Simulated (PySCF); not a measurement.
# Magnetisability: SMILES C1(C=O)=COC1, C₄H₄O₂

Molfile (atoms numbered from 1):
```
C4H4O2
     RDKit          3D

 10 10  0  0  0  0  0  0  0  0999 V2000
    2.3124   -0.8949    0.1075 O   0  0  0  0  0  0  0  0  0  0  0  0
    1.7128    0.1386    0.3084 C   0  0  0  0  0  0  0  0  0  0  0  0
    0.2884    0.2929    0.1588 C   0  0  0  0  0  0  0  0  0  0  0  0
   -0.6475    1.2650    0.3039 C   0  0  0  0  0  0  0  0  0  0  0  0
   -1.7414    0.5537   -0.0359 O   0  0  0  0  0  0  0  0  0  0  0  0
   -0.8575   -0.5974   -0.2388 C   0  0  0  0  0  0  0  0  0  0  0  0
    2.2467    1.0684    0.6339 H   0  0  0  0  0  0  0  0  0  0  0  0
   -0.7194    2.3192    0.5849 H   0  0  0  0  0  0  0  0  0  0  0  0
   -0.8970   -0.9306   -1.2857 H   0  0  0  0  0  0  0  0  0  0  0  0
   -1.1256   -1.4125    0.4482 H   0  0  0  0  0  0  0  0  0  0  0  0
  1  2  2  0
  2  3  1  0
  3  4  2  0
  4  5  1  0
  5  6  1  0
  6  3  1  0
  2  7  1  0
  4  8  1  0
  6  9  1  0
  6 10  1  0
M  END
```

Method used: PySCF 2.14.0, GIAO B3LYP/pcSseg-1 magnetisability, rotational g tensor and spin-rotation constants, non-relativistic, gas phase. Geometry: PBE0-D3(BJ)/def2-SVP.

**Question.** What are the magnetisability and the molar susceptibility?

**Answer.** Isotropic -574 × 10⁻³⁰ J/T², or -34.6 × 10⁻⁶ cm³/mol; principal values -710, -543, -469 × 10⁻³⁰ J/T², anisotropy 214 × 10⁻³⁰ J/T² (root of half the summed squared differences of the principal values). The susceptibility is in cgs units.

**Question.** Split it along the inertial axes a, b, c into diamagnetic and paramagnetic parts about the centre of mass, with the quadrupole moment.

**Answer.** 
| axis | χ (10⁻⁶ cm³/mol) | diamagnetic (10⁻⁶ cm³/mol) | paramagnetic (10⁻⁶ cm³/mol) | summed x² of all electrons (Å²) | quadrupole Θ (D Å) |
| --- | --- | --- | --- | --- | --- |
| a | -31.8 | -172.1 | 140.2 | 114.6 | -13.66 |
| b | -29.1 | -523.7 | 494.5 | 31.8 | +10.84 |
| c | -42.8 | -621.1 | 578.3 | 8.8 | +2.83 |

Anisotropies 2χaa − χbb − χcc = +8.2 and 2χbb − χaa − χcc = +16.3 × 10⁻⁶ cm³/mol. Θ is traceless in Buckingham's convention.

**Question.** And the rotational g tensor?

**Answer.** 
```csv
axis,rotational constant (GHz),g,nuclear part,electronic part
a,12.1609,-0.1377,0.6636,-0.8013
b,2.4574,-0.0476,0.5233,-0.5709
c,2.0721,-0.0223,0.5407,-0.5630
```
Asymmetric top; isotopes 12C, 1H, 16O; no vibrational averaging.

The PySCF run behind this (10 atoms in its input) took 9.8 s of wall time on one thread of Arm Neoverse V2, with a peak memory of 0.59 GiB. The host was shared, so the time is rough.
